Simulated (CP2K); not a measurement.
**C3H3FO (SMILES FC1=COC1) at PM3**

What is the energy difference between two shapes of C3H3FO at PM3? 

The results are computed with CP2K 2026.2.

### 1 The system as given

The species is C3H3FO (8 atoms), meant as a singlet with charge 0. As SMILES, `FC1=COC1`. Geometry: relaxed at GFN2-xTB.

Bond lengths: F1–C2 1.333 Å, C2–C3 1.331 Å, C3–O4 1.389 Å, C2–C5 1.498 Å, O4–C5 1.443 Å, C3–H6 1.070 Å, C5–H7 1.089 Å, C5–H8 1.089 Å. Some angles: F1–C2–C3 137.5°, F1–C2–C5 133.1°, C3–C2–C5 89.4°, C2–C3–O4 95.1°, C3–O4–C5 89.5°, C2–C5–O4 86.0°, C2–C3–H6 141.3°, O4–C3–H6 123.6°, C2–C5–H7 117.1°, C2–C5–H8 117.1°.

### 2 Energy and gradient at PM3

qs.inp reads:

```
&FORCE_EVAL
  METHOD QUICKSTEP
  &DFT
    CHARGE 0
    MULTIPLICITY 1
    ! Quickstep
    &QS
      METHOD PM3
      EPS_DEFAULT 1.0E-10
      &SE
        &COULOMB
          CUTOFF [angstrom] 50
          RC_RANGE [angstrom] 0
        &END
        &EXCHANGE
          CUTOFF [angstrom] 50
          RC_RANGE [angstrom] 0
        &END
      &END
    &END
    &POISSON
      PERIODIC NONE
      POISSON_SOLVER ANALYTIC
    &END
    ! self-consistent field
    &SCF
      SCF_GUESS ATOMIC
      EPS_SCF 1.0E-07
      MAX_SCF 80
      &DIAGONALIZATION
        ALGORITHM STANDARD
      &END
      &MIXING
        METHOD DIRECT_P_MIXING
        ALPHA 0.4
      &END
    &END
    ! extra output
    &PRINT
      &MOMENTS
        PERIODIC F
        REFERENCE COM
        MAX_MOMENT 1
      &END
      &MO ON
        ENERGIES T
        OCCUPATION_NUMBERS T
        NDIGITS 6
        &EACH
          QS_SCF 0
        &END
        ADD_LAST NUMERIC
      &END
      &HIRSHFELD OFF
      &END
    &END
  &END
  &SUBSYS
    ! vacuum box
    &CELL
      ABC [angstrom] 12 13.2 13
      PERIODIC NONE
    &END
    &COORD
      F      6.131360     5.346765     8.016680
      C      6.266560     6.054715     6.895350
      C      6.657770     7.279265     6.548780
      O      6.460430     7.091145     5.187290
      C      6.017530     5.742905     5.451170
      H      7.017070     8.192655     6.974860
      H      6.670510     5.007345     4.983320
      H      4.982930     5.593325     5.147500
    &END
  &END
  ! extra output
  &PRINT
    &FORCES ON
    &END
  &END
&END
&GLOBAL
  PROJECT qs
  RUN_TYPE ENERGY_FORCE
  PRINT_LEVEL MEDIUM
&END
```

On the command line:

```bash
$ OMP_NUM_THREADS=1 cp2k.psmp -i qs.inp > qs.out 2>&1
```

Output:

```text
CP2K| version string:                                       CP2K version 2026.2
[...]
 GLOBAL| Method name                                                        CP2K
[...]
 GLOBAL| Run type                                                   ENERGY_FORCE
[...]
                             - Atoms:                                          8
[...]
                             - Spherical basis functions:                     23
[...]
 Number of electrons:                                                         28
[...]
     1 P_Mix/Diag. 0.40E+00    0.0     0.76081251       -35.1525078073 -3.52E+01
[...]
    17 DIIS/Diag.  0.35E-07    0.0     0.00000005       -41.6463209069 -2.49E-13
  *** SCF run converged in    17 steps ***
  Core-core repulsion energy [eV]:                           2045.42870218998200
  Core Hamiltonian energy [eV]:                             -1851.07959149773797
  Two-electron integral energy [eV]:                        -2655.20627020388838
  Electronic energy [eV]:                                   -3178.68272659968261
  Total energy [eV]:                                        -1133.25402440970038
  Atomic reference energy [eV]:                              1132.18050254317836
  Heat of formation [kcal/mol]:                               -24.75600431293076
[...]
 SE_DIPOLE| Moment [Debye]          0.01523308      -0.08513295       0.45492027
 SE_DIPOLE| Derivative [a.u.]       0.00000000       0.00000000       0.00000000
 ENERGY| Total FORCE_EVAL ( QS ) energy [hartree]            -41.646320906852907
 FORCES| Atomic forces [hartree/bohr]
 FORCES|   Atom     x               y               z               |f|
 FORCES|      1  1.44994531E-03  8.24534030E-03 -1.38465504E-02   1.61806964E-02
 FORCES|      2 -1.10716673E-02 -4.42226660E-02  4.36422936E-02   6.31100293E-02
 FORCES|      3  1.65051650E-02  4.25477200E-02  1.69349435E-02   4.86777286E-02
 FORCES|      4  5.56610535E-03  2.48136935E-02 -3.04262806E-02   3.96542490E-02
 FORCES|      5 -1.24031635E-02 -3.33036489E-02 -1.27624950E-02   3.77604658E-02
 FORCES|      6  3.32468090E-03  8.87411844E-03  2.77115483E-03   9.87333684E-03
 FORCES|      7  3.38266018E-03 -5.16678511E-03 -3.58392579E-03   7.14020884E-03
 FORCES|      8 -6.75372595E-03 -1.78777214E-03 -2.72914010E-03   7.50047660E-03
 FORCES| Sum    -6.93889390E-17  9.99200722E-16 -1.16573418E-15
 FORCES| Total atomic force                                       1.53692976E-15
[...]
```

Run time: 0.9 s. Hardware: 1 thread of Intel Xeon Platinum 8488C (Sapphire Rapids), shared host; peak memory 0.18 GiB.

### 3 The distorted shape, same level

mol.inp reads:

```
&GLOBAL
  PROJECT mol
  RUN_TYPE ENERGY_FORCE
  PRINT_LEVEL MEDIUM
&END

&FORCE_EVAL
  METHOD QUICKSTEP
  &DFT
    ! Quickstep
    &QS
      METHOD PM3
      EPS_DEFAULT 1.0E-10
      &SE
        &COULOMB
          CUTOFF [angstrom] 50
          RC_RANGE [angstrom] 0
        &END
        &EXCHANGE
          CUTOFF [angstrom] 50
          RC_RANGE [angstrom] 0
        &END
      &END
    &END
    &POISSON
      PERIODIC NONE
      POISSON_SOLVER ANALYTIC
    &END
    ! SCF settings
    &SCF
      SCF_GUESS ATOMIC
      EPS_SCF 1.0E-07
      MAX_SCF 80
      &DIAGONALIZATION
        ALGORITHM STANDARD
      &END
      &MIXING
        METHOD DIRECT_P_MIXING
        ALPHA 0.4
      &END
    &END
    ! extra output
    &PRINT
      &MOMENTS
        PERIODIC F
        REFERENCE COM
        MAX_MOMENT 1
      &END
      &MO ON
        ENERGIES T
        OCCUPATION_NUMBERS T
        NDIGITS 6
        &EACH
          QS_SCF 0
        &END
        ADD_LAST NUMERIC
      &END
      &HIRSHFELD OFF
      &END
    &END
  &END
  ! atoms, cell and kinds
  &SUBSYS
    ! box in angstrom
    &CELL
      ABC 12.2 13.2 13
      PERIODIC NONE
    &END
    &COORD
      F      6.194088     5.389403     8.003608
      C      6.239504     6.061198     6.985774
      C      6.901177     7.211382     6.457677
      O      6.454376     7.059709     5.111101
      C      6.189796     5.601620     5.357608
      H      7.177328     8.211627     6.955252
      H      6.829168     4.988373     5.012296
      H      5.022671     5.480809     4.996392
    &END
  &END
  ! extra output
  &PRINT
    &FORCES ON
    &END
  &END
&END
```

On the command line:

```bash
$ OMP_NUM_THREADS=1 cp2k.psmp -i mol.inp -o mol.out
```

Output:

```text
CP2K| version string:                                       CP2K version 2026.2
[...]
 GLOBAL| Method name                                                        CP2K
[...]
 GLOBAL| Run type                                                   ENERGY_FORCE
[...]
                             - Atoms:                                          8
[...]
                             - Spherical basis functions:                     23
[...]
 Number of electrons:                                                         28
[...]
     1 P_Mix/Diag. 0.40E+00    0.0     0.77722128       -35.2448152558 -3.52E+01
[...]
    22 DIIS/Diag.  0.34E-07    0.0     0.00000004       -41.5772275813 -2.13E-14
  *** SCF run converged in    22 steps ***
  Core-core repulsion energy [eV]:                           2008.89829623768242
  Core Hamiltonian energy [eV]:                             -1844.84890025869527
  Two-electron integral energy [eV]:                        -2590.84659076835624
  Electronic energy [eV]:                                   -3140.27219564287361
  Total energy [eV]:                                        -1131.37389940519097
  Atomic reference energy [eV]:                              1132.18050254317836
  Heat of formation [kcal/mol]:                                18.60071171865207
[...]
 SE_DIPOLE| Moment [Debye]         -0.29127684       0.38934415       0.01263250
 SE_DIPOLE| Derivative [a.u.]       0.00000000       0.00000000       0.00000000
 ENERGY| Total FORCE_EVAL ( QS ) energy [hartree]            -41.577227581264601
 FORCES| Atomic forces [hartree/bohr]
 FORCES|   Atom     x               y               z               |f|
 FORCES|      1 -6.79339608E-03 -7.79394935E-02  1.25645906E-01   1.48012191E-01
 FORCES|      2  6.13860668E-02  1.02783276E-01 -2.11938509E-01   2.43414425E-01
 FORCES|      3 -6.00792818E-02 -4.30747035E-05  3.85217085E-02   7.13683682E-02
 FORCES|      4  3.27630760E-02 -2.72085028E-02  3.00764422E-02   5.21374544E-02
 FORCES|      5 -1.64700448E-01  1.16597587E-01  6.96961722E-02   2.13491900E-01
 FORCES|      6 -6.53335400E-04 -3.06243482E-02 -2.26500807E-02   3.80959802E-02
 FORCES|      7  8.27246063E-02 -7.92946391E-02 -4.37615001E-02   1.22662420E-01
 FORCES|      8  5.53527124E-02 -4.27080455E-03  1.44098605E-02   5.73568358E-02
 FORCES| Sum     4.71844785E-16 -2.49800181E-16  1.11022302E-16
 FORCES| Total atomic force                                       5.45310539E-16
[...]
```

Wall time 0.9 s (1 thread of Intel Xeon Platinum 8488C (Sapphire Rapids), shared host); peak memory 0.18 GiB.

### 4 Results

At PM3:

```
                                                  quantity           value
                                 first shape: total energy    -41.64632 Eh
                                first shape: dipole moment          0.46 D
                                  first shape: HOMO energy        -9.93 eV
    first shape: heat of formation at this unrelaxed shape  -24.8 kcal/mol
                     first shape: largest force on an atom      3.245 eV/Å
                             distorted shape: total energy    -41.57723 Eh
                            distorted shape: dipole moment          0.49 D
                              distorted shape: HOMO energy        -9.34 eV
distorted shape: heat of formation at this unrelaxed shape   18.6 kcal/mol
                 distorted shape: largest force on an atom     12.517 eV/Å
                    energy change with the atoms displaced        1.880 eV
```

With the atoms displaced the energy rises by 1.88 eV (43 kcal/mol). The first shape isn't relaxed at this level, so the change isn't measured from a minimum. The largest force (first shape) is 3.25 eV/Å: the shape isn't a stationary point for this species at this level.
